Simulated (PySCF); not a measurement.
## An excited-state table with gaps

Species: C5H7N.
InChI=1S/C5H7N/c1-6-4-2-3-5-6/h2-5H,1H3

Computed, not measured: PySCF 2.14.0, density-fitted response routines, TDDFT PBE0/def2-SVPD, vertical, gas phase, core orbitals frozen in the response. Isolated species at its GFN2-xTB geometry, gas phase.

Lowest singlets, with some entries withheld (?).

| state | λ (nm) | f | main configurations (H = HOMO, L = LUMO) |
| --- | --- | --- | --- |
| S1 | 215.7 | 0.0000 | H→L (97%) |
| S2 | 195.9 | 0.130 | H→L+1 (95%) |
| S3 | 192.7 | 0.021 | H-1→L (97%) |
| S4 | ? | ? | ? |
| S5 | 188.4 | 0.0001 | H→L+2 (97%) |
| S6 | 184.6 | 0.031 | H→L+3 (94%) |
| S7 | 171.6 | 0.0096 | H-1→L+2 (90%) |
| S8 | ? | ? | ? |

Problem. Supply the missing values.

Solution. 
- S4: λ = 191.3 nm; f = 0.024; H-1→L+1 (65%), H→L+4 (32%)
- S8: λ = 169.8 nm; f = 0.0028; H→L+5 (92%)

Problem. Where do the lowest triplets lie (Tamm–Dancoff)?

Solution. T1 4.38 eV, H→L+1 (93%); T2 5.32 eV, H-1→L+1 (81%), H→L+4 (15%); T3 5.69 eV, H→L (95%). E(S1) − E(T1) = +1.37 eV.

Problem. What is the mean static polarisability from the same response equations?

Solution. 64.1 au (9.50 Å³), with principal values 44.8, 68.8 and 78.8 au.

Problem. How far apart are S1 and S2, in eV and cm⁻¹?

Solution. 6.330 − 5.747 = 0.583 eV, or about 4700 cm⁻¹.

Cost: the TDDFT PBE0/def2-SVPD run behind this (13 atoms in its input) took 26 s on one thread (processor not recorded).
